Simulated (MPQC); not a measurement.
**One shape, several levels: MgH2O (SMILES [OH][MgH])**

Wanted: a comparison of 6 runs (HF/3-21G, HF/def2-SVP, SVWN5/STO-3G, PBE0/def2-SVP, PBE/def2-TZVP, MP2/6-31G) of MgH2O. 

The results are computed with MPQC 2.3.1.

### Step 1. The molecule

MgH2O has 4 atoms, charge 0, and is taken as a singlet. As SMILES, `[OH][MgH]`. Geometry: a GFN2-xTB relaxation, a rough one for these elements and not checked as a minimum.

Bond lengths: O1–Mg2 1.684 Å, O1–H3 0.948 Å, Mg2–H4 1.529 Å. Angles: O1–Mg2–H4 179.6°, Mg2–O1–H3 179.1°.

### Step 2. Energy and forces at HF/3-21G (run 1)

input.in reads:

```
molecule<Molecule>: (
  symmetry = c1
  unit = angstrom
  { atoms geometry } = {
    O  [ 0.339920      -0.799040       0.470180 ]
    Mg [ -0.230190       0.565800      -0.335150 ]
    H  [ 0.648380      -1.568000       0.930250 ]
    H  [ -0.758110       1.801240      -1.065280 ]
  }
)
basis<GaussianBasisSet>: (
  name = "3-21G"
  molecule = $:molecule
  basisdir = "."
  puream = yes
)
mpqc: (
  checkpoint = no
  savestate = no
  restart = no
  do_energy = yes
  do_gradient = yes
  optimize = no
  mole<CLHF>: (
    molecule = $:molecule
    basis = $:basis
    total_charge = 0
    memory = 1000000000
    print_evals = yes
    print_npa = yes
    maxiter = 120
    value_accuracy = 1e-08
    guess_wavefunction<CLHF>: (
      molecule = $:molecule
      total_charge = 0
      memory = 1000000000
      value_accuracy = 1e-3
      basis<GaussianBasisSet>: (
        name = "STO-3G"
        molecule = $:molecule
      )
    )
  )
)
```

The basis set 3-21G is read from a file made from the Basis Set Exchange's data (not shown).

Launch:

```sh
$ mpqc input.in > input.out
```

What it wrote:

```text
MPQC: Massively Parallel Quantum Chemistry
[...]
      CLSCF::init: total charge = 0
[...]
      nbasis = 16
[...]
      iter     1 energy = -271.5558165989 delta = 5.13849e-01
[...]
  LUMO is    12   A =   0.087367
  total scf energy = -274.0837091665
[...]
Value of the MolecularEnergy: -274.0837091665
  Gradient of the MolecularEnergy:
      1   -0.0085376059
      2    0.0210105388
      3   -0.0125532012
      4   -0.0089523058
      5    0.0205658927
      6   -0.0121090441
      7   -0.0000420898
      8   -0.0003735085
      9    0.0003177471
     10    0.0175320015
     11   -0.0412029230
     12    0.0243444982
[...]
      symmetry = c1
[...]
```

Run time: 0.22 s. Hardware: 1 thread of Intel Xeon 6975P-C (Granite Rapids), shared host.

### Step 3. Energy and forces at HF/def2-SVP (run 2)

job.in reads:

```
molecule<Molecule>: (
    symmetry = c1
    unit = angstrom
    { atoms geometry } = {
        O  [ 0.339920 -0.799040 0.470180 ]
        Mg [ -0.230190 0.565800 -0.335150 ]
        H  [ 0.648380 -1.568000 0.930250 ]
        H  [ -0.758110 1.801240 -1.065280 ]
    }
)
basis<GaussianBasisSet>: (
    name = "def2-SVP"
    molecule = $:molecule
    basisdir = "."
    puream = yes
)
mpqc: (
    checkpoint = no
    savestate = no
    restart = no
    do_energy = yes
    do_gradient = yes
    optimize = no
    mole<CLHF>: (
        molecule = $:molecule
        basis = $:basis
        total_charge = 0
        memory = 1000000000
        print_evals = yes
        print_npa = yes
        maxiter = 120
        value_accuracy = 1e-08
        guess_wavefunction<CLHF>: (
            molecule = $:molecule
            total_charge = 0
            memory = 1000000000
            value_accuracy = 1e-3
            basis<GaussianBasisSet>: (
                name = "STO-2G"
                molecule = $:molecule
            )
        )
    )
)
```

The basis set def2-SVP is read from a file made from the Basis Set Exchange's data (not shown).

Launch:

```sh
$ mpqc job.in > job.out
```

What it wrote:

```text
MPQC: Massively Parallel Quantum Chemistry
[...]
      CLSCF::init: total charge = 0
[...]
      nbasis = 16
[...]
      iter     1 energy = -263.9050320878 delta = 5.20294e-01
[...]
  LUMO is    12   A =   0.064880
  total scf energy = -275.5169940133
[...]
Value of the MolecularEnergy: -275.5169940133
  Gradient of the MolecularEnergy:
      1   -0.0199882253
      2    0.0486534662
      3   -0.0289292508
      4   -0.0000937294
      5   -0.0002258173
      6    0.0001520439
      7    0.0047432429
      8   -0.0122248266
      9    0.0073876436
     10    0.0153387118
     11   -0.0362028224
     12    0.0213895634
[...]
      symmetry = c1
[...]
```

Run time: 0.56 s. Hardware: 1 thread of Intel Xeon 6975P-C (Granite Rapids), shared host.

Runs 3 to 5 aren't shown in full; the table further down has their settings and results.

### Step 4. Energy and forces at MP2/6-31G (run 6)

input.in reads:

```
% emacs should use -*- KeyVal -*- mode
molecule<Molecule>: (
   symmetry = c1
   unit = bohr
   { atoms geometry } = {
      O  [ 0.64235570 -1.50996676 0.88851143 ]
      Mg [ -0.43499606 1.06920704 -0.63334171 ]
      H  [ 1.22526062 -2.96309056 1.75791773 ]
      H  [ -1.43262027 3.40385028 -2.01308745 ]
   }
)
basis<GaussianBasisSet>: (
   name = "6-31G"
   molecule = $:molecule
   basisdir = "."
   puream = yes
)
mpqc: (
   checkpoint = no
   savestate = no
   restart = no
   do_energy = yes
   do_gradient = yes
   optimize = no
   mole<MBPT2>: (
      molecule = $:molecule
      basis = $:basis
      memory = 1000000000
      method = mp
      nfzc = 2
      reference<CLHF>: (
         molecule = $:molecule
         basis = $:basis
         total_charge = 0
         memory = 1000000000
         print_evals = yes
         maxiter = 120
         value_accuracy = 1e-08
         guess_wavefunction<CLHF>: (
            molecule = $:molecule
            total_charge = 0
            memory = 1000000000
            value_accuracy = 1e-3
            basis<GaussianBasisSet>: (
               name = "STO-2G"
               molecule = $:molecule
            )
         )
      )
   )
)
```

The basis set 6-31G is read from a file made from the Basis Set Exchange's data (not shown).

Launch:

```sh
$ mpqc -o input.out input.in
```

What it wrote:

```text
MPQC: Massively Parallel Quantum Chemistry
[...]
      CLSCF::init: total charge = 0
[...]
      nbasis = 16
[...]
      iter     1 energy = -263.9050320611 delta = 5.20294e-01
[...]
  LUMO is    12   A =   0.077485
  total scf energy = -275.6074303652
[...]
  MP2 correlation energy [au]:         -0.147063410784
  MP2 energy [au]:                   -275.754493775960
[...]
Value of the MolecularEnergy: -275.7544937760
  Gradient of the MolecularEnergy:
      1   -0.0128004351
      2    0.0311517371
      3   -0.0185238644
      4   -0.0011538722
      5    0.0018842904
      6   -0.0010699331
      7   -0.0032537348
      8    0.0074458921
      9   -0.0043266291
     10    0.0172080421
     11   -0.0404819195
     12    0.0239204266
[...]
        symmetry = c1
[...]
```

Wall time 0.72 s (1 thread of Intel Xeon 6975P-C (Granite Rapids), shared host).

### Step 5. All runs side by side

```csv
run,level,starting guess,integration grid,frozen core orbitals,energy (Eh),HOMO energy (eV),LUMO energy (eV),HOMO–LUMO gap (eV),wall time
1,HF/3-21G,STO-3G,–,–,-274.083709,-10.96,2.38,13.34,0.22 s
2,HF/def2-SVP,STO-2G,–,–,-275.516994,-11.11,1.77,12.87,0.56 s
3,SVWN5/STO-3G,3-21G,xfine,–,-271.346278,0.14,6.61,6.47,1.4 s
4,PBE0/def2-SVP,3-21G,xfine,–,-276.194348,-7.96,-0.17,7.79,7.5 s
5,PBE/def2-TZVP,STO-3G,xfine,–,-276.340746,-6.46,-1.00,5.46,26 s
6,MP2/6-31G,STO-2G,–,2,-275.754494,-11.14,2.11,13.25,0.72 s
```

### Step 6. Results

| quantity | value |
| --- | --- |
| run 6: total energy | -275.75449 Eh |
| run 6: HOMO energy (Hartree–Fock orbitals) | -11.14 eV |
| run 6: LUMO energy (Hartree–Fock orbitals) | 2.11 eV |
| run 6: HOMO–LUMO gap (Hartree–Fock orbitals) | 13.25 eV |
| run 6: correlation energy (2 core orbitals frozen) | -147.1 mEh |
| run 6: largest force on an atom | 2.575 eV/Å |

**Reading.** Among the like runs compared (one geometry, species and surroundings), the HOMO–LUMO gap runs from 5.46 eV (PBE/def2-TZVP) to 13.34 eV (HF/3-21G). The two ends differ in method and basis. Totals of different functionals can't be ranked against each other. In run 3 the basis is minimal, so dipoles, gaps and forces are rough. All runs together took 37 s, the longest 26 s.
